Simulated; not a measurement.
Compare A (`C[C@H]1C[C@@H]1C`) with its isomer B (`C/C=C\CC`).

Calculated with an electronic-structure code (gas phase, PBE0-D4/def2-TZVP geometries, no zero-point term in ΔE). CCSD(T)/CBS adds triple-zeta CCSD(T) − MP2 to the extrapolated MP2 energy (def2 sets, frozen cores). DFT in def2-TZVPP. One conformer a species, not always the lowest.

Problem. Which isomer does CCSD(T)/CBS put lower? Give the gap. (Estimate.)

Solution. The calculation gave: B, by 5.2 kcal/mol.

Problem. Give E(B) − E(A) in kcal/mol with MP2/def2-TZVPP, CCSD(T)/def2-TZVPP, B2PLYP, PBE0-D4, ωB97M-V, CCSD/def2-TZVPP, PBE-D4. (An estimate is asked.)

Solution. Computed: MP2/def2-TZVPP -2.3, CCSD(T)/def2-TZVPP -4.9, B2PLYP -6.0, PBE0-D4 -1.9, ωB97M-V -3.5, CCSD/def2-TZVPP -4.6, PBE-D4 -3.6. None reverses the order clearly.

Largest T1 diagnostic: 0.009.

In def2-TZVPP, CCSD(T) changes the Hartree–Fock value by +2.6 kcal/mol (the triples alone add −0.2 kcal/mol) and MP2 changes it by +5.2 kcal/mol. From PBE to PBE0 (25 % exact exchange), in def2-TZVPP and without D4, E(B) − E(A) moves by +1.7 kcal/mol.

Wall times of runs on species here (15 atoms): PBE-D4/def2-TZVPP single point (2 runs), 3.6 to 5 s each; CCSD(T)/def2-TZVPP single point (2 runs), 6.7 to 20 min each. They ran on 4 threads of Arm Neoverse N1 or Intel Xeon Platinum 8175M. The hosts were shared, so the times are rough. The program was a development build.
